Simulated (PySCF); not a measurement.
Run record: geometry optimisation, `n1cc[nH]n1`.

Method: PBE0-D3(BJ)/def2-TZVP geometry optimisation, gas phase (PySCF 2.14.0). Start geometry: GFN2-xTB. A driver script takes a list of jobs; this job's settings line and coordinates (Å) are shown.

Command:
```bash
OMP_NUM_THREADS=1 python probes_run.py task.json out
```

Input:
```
{"job": {"xc": "PBE0", "basis": "def2-TZVP", "d3": "d3bj", "grid": 2, "shake": 0.01, "kind": "geom"}, "charge": 0, "multiplicity": 1}
C     -1.040350     0.207960     0.056610
C      0.200470     0.700790    -0.199200
N      0.974300    -0.381080    -0.023600
N      0.289710    -1.430280     0.316330
N     -0.968180    -1.081420     0.351240
H     -2.006610     0.744410     0.026750
H      0.593960     1.664380    -0.472150
H      2.011840    -0.443900    -0.108440
```

Q: Estimate the output.

A: 
```
step   0  E = -242.04763774  max force = 0.045861
step   1  E = -242.04389438  max force = 0.037138
step   2  E = -242.04283547  max force = 0.027230
step   3  E = -242.04646592  max force = 0.012537
step   4  E = -242.04877101  max force = 0.011332
step   5  E = -242.04966435  max force = 0.016999
step   6  E = -242.05078635  max force = 0.008855
step   7  E = -242.05097031  max force = 0.004549
step   8  E = -242.05112009  max force = 0.001099
step   9  E = -242.05114280  max force = 0.000877
step  10  E = -242.05114509  max force = 0.000692
step  11  E = -242.05114693  max force = 0.000213
optimisation converged
```

Energies in Eh; «max force» is the largest Cartesian gradient component in Eh/bohr.

Q: Give the first gradient maximum in eV/Å.

A: With 1 Eh/bohr = 51.422 eV/Å, 2.358 eV/Å.

Q: At which steps does the energy rise by more than 1e-5 Eh?

A: At steps 1 (+3.74 mEh) and 2 (+1.06 mEh).

Main results: final energy -242.05115 Eh after 11 steps; dipole 4.43 D.

Q: Where do the atoms end?

A: 0.017 Å rms from the input after alignment:
```
atom  x, y, z in Å
C1    -0.7966    0.3349    0.6369
C2     0.1696    0.6944   -0.2628
N3     0.7529   -0.4771   -0.5785
N4     0.1958   -1.4962    0.0726
N5    -0.7442   -1.0089    0.8109
H6    -1.5115    0.9488    1.1588
H7     0.4755    1.6376   -0.6820
H8     1.5128   -0.6537   -1.2136
```

The run took 3.0 min of wall time on Arm Neoverse N1, one thread (shared host), and the process peaked at 0.65 GiB of memory.
Labels such as C1 count atoms from 1, the log's own numbers from 0.
